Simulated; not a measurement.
Species: sulfur dioxide, SO2 (charge 0, singlet). 
Structure (B3LYP-D3(BJ)/def2-TZVP minimum search):
```xyz
3

S      0.0030    -0.0061     0.3657
O      0.0167     1.2445    -0.3451
O     -0.0228    -1.2322    -0.3863
```
Charge 0, spin multiplicity 1.

Basis-set convergence of Hartree-Fock and MP2 correlation energies (hartree) with the program. Valence correlation only, unless marked. No spin-orbit coupling. Non-relativistic.

The Hartree-Fock reference is unstable (checked in the largest basis), which strains HF and MP2. 

| basis | functions | E(HF) | E(corr, MP2) |
|---|---|---|---|
| aug-cc-pV(D+d)Z | 78 | -547.23600 | -0.55572 |
| aug-cc-pV(T+d)Z | 147 | -547.30587 | -0.67355 |
| aug-cc-pV(Q+d)Z | 249 | -547.32070 | -0.71887 |

Extrapolating the two largest sets (X = 3 and 4) as X^-3: E(corr) = (64·(-0.71887) - 27·(-0.67355))/37 = -0.7519 Eh, an estimate of the basis-set limit. The largest set recovers 95.6 % of it, the smallest 73.9 %.
